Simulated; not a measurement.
Input file:

```yaml
crystal:
  periodic: [false, false, false]
  atoms:
    - {symbol: Si, position_ang: [0.000000, 0.000000, 0.000000]}
    - {symbol: Cl, position_ang: [0.000000, 0.000000, 2.803000]}
basis:
  gaussian: {orbitals: 6-31G}
magnetization: {spin_polarized: false, initial_magnetization: 1}
correlation: {method: ccsdt_q, electrons: valence}
```

```sh
$ dft run in.yaml --threads 1 --pin off --events-out ev --progress --plain --max-ram 2393MiB
```

Log:

```
488 factors; integrals over basis functions are off by at most 3.1e-8 eV
mean field evaluation 1: about -20361.0511 eV, gradient 1.6e1 eV
mean field evaluation 2: about -20361.0522 eV, gradient 1.6e1 eV
mean field evaluation 4: about -20362.6172 eV, gradient 1.4e0 eV
mean field evaluation 8: about -20362.6441 eV, gradient 1.2e-3 eV
mean field evaluation 16: about -20362.6408 eV, gradient 1.2e-1 eV
mean field evaluation 32: about -20356.3373 eV, gradient 2.5e1 eV
mean field evaluation 64: about -20362.6483 eV, gradient 6.8e-2 eV
mean field evaluation 96: about -20359.6045 eV, gradient 1.7e-2 eV
mean field evaluation 128: about -20358.6304 eV, gradient 9.6e0 eV
mean field evaluation 160: about -20360.9884 eV, gradient 1.3e-1 eV
...
mean field -20362.64406403 eV, -748.3133670573 hartree, gradient 6.1e-6 eV, S^2 0.750000; 9 other end points of the search recorded, 0 dependent functions left out
...
determinant -20362.64406403 eV, -748.3133670573 hartree, with singles and doubles -20365.11001037 eV, -748.4039889139 hartree
determinant -20360.99066014 eV, -748.2526055849 hartree, with singles and doubles -20363.52259361 eV, -748.3456524238 hartree
determinant -20359.60454090 eV, -748.2016666423 hartree, with singles and doubles -20361.52128363 eV, -748.2721056385 hartree
determinant -20359.45451472 eV, -748.1961532820 hartree, with singles and doubles -20361.46371605 eV, -748.2699900690 hartree
determinant -20359.32436667 eV, -748.1913704296 hartree, with singles and doubles -20362.28570193 eV, -748.3001974928 hartree
10 core orbitals not correlated: weight in the atoms' cores, before any rotation towards them, 1.000 or more for the frozen orbitals, at most 0.000 for the correlated occupied ones
reference -20362.64406403 eV, -748.3133670573 hartree; 6, 5 occupied and 10, 11 virtual orbitals, 488 factors
second order -1.97849143 eV of doubles, -0.00669042 eV of singles
...
cycle  15  -2.57043158 eV  change   -1.2e-5 eV  update   6.0e-5
cycle  16  -2.57044144 eV  change   -9.9e-6 eV  update   4.4e-5
cycle  17  -2.57044603 eV  change   -4.6e-6 eV  update   2.6e-5
cycle  18  -2.57045144 eV  change   -5.4e-6 eV  update   1.7e-5
cycle  19  -2.57045429 eV  change   -2.9e-6 eV  update   9.1e-6
cycle  20  -2.57045688 eV  change   -2.6e-6 eV  update   6.8e-6
cycle  21  -2.57045951 eV  change   -2.6e-6 eV  update   3.9e-6
cycle  22  -2.57046083 eV  change   -1.3e-6 eV  update   2.8e-6
cycle  23  -2.57046108 eV  change   -2.6e-7 eV  update   1.8e-6
cycle  24  -2.57046069 eV  change    3.9e-7 eV  update   1.3e-6
perturbative correction -0.00337644 eV, -0.0001240818 hartree
Total energy: -20365.21790116 eV, -748.4079538273 hartree
```

Ran on 1 thread of AMD EPYC 9R45, shared host: 3.5 s wall, 0.2 GiB peak host memory.
